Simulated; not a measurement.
Relaxed structures of C2H2NS (charge +1), closed shell (PBE0-D4/def2-TZVP; forces vanish, vibrations not checked; lower isomers may exist, and structures with a doubtful reference or unclear bonds are left out; Å). Computed with an electronic-structure code (basis: def2-TZVPP); correlated methods freeze the cores.

Task: Rank them by CCSD(T) energy, lowest first, and give each one's height above the lowest. Links in brackets join atoms within 1.22 times the sum of their covalent radii (1.1 for two metals). (An estimate is asked for; the value comes from the calculation.)
A.
C₂H₂NS ([NH2][C]1[C][S]1), total charge +1
```
6
angstrom
N -0.7307 0.4912 -0.1592
C 0.3155 -0.2069 0.0832
C 1.2870 -0.5812 1.0806
S 1.4443 -1.2657 -0.5158
H -1.1373 1.0582 0.5796
H -1.1789 0.5044 -1.0685
```
B.
C₂H₂NS ([NH][C][C][SH]), total charge +1
```
6
angstrom
N -0.9353 0.7914 0.2855
C -0.0423 0.0372 0.0562
C 0.9304 -0.7894 -0.2058
S 1.6528 -1.7580 -1.2188
H -1.1317 1.3069 1.1427
H 2.6915 -2.1832 -0.4424
```
C.
C₂H₂NS ([NH][C][CH][S]), total charge +1
```
6
angstrom
N -0.7799 0.6849 0.2815
C 0.1298 0.0582 0.5659
C 1.2687 -0.7458 0.8522
S 1.8759 -1.5646 -0.3854
H -1.5830 1.2329 0.0113
H 1.6326 -0.7398 1.8806
```

Result: The calculation gives: C (0.00 kcal/mol), B (29.96 kcal/mol), A (33.66 kcal/mol). Heights count from the lowest.

T1 diagnostic: at most 0.023. The restricted Hartree–Fock reference is unstable towards an unrestricted one at one or more of these structures.

For scale, one of the runs: CCSD(T)/def2-TZVPP, 163 basis functions, launched by `dft run in.yaml --threads 2 --pin off --events-out ev --progress --plain --max-ram 4352MiB`. Hardware: 2 CPU threads of an Arm Neoverse V1, shared host. Wall time 35 s; peak host memory 1.2 GiB.
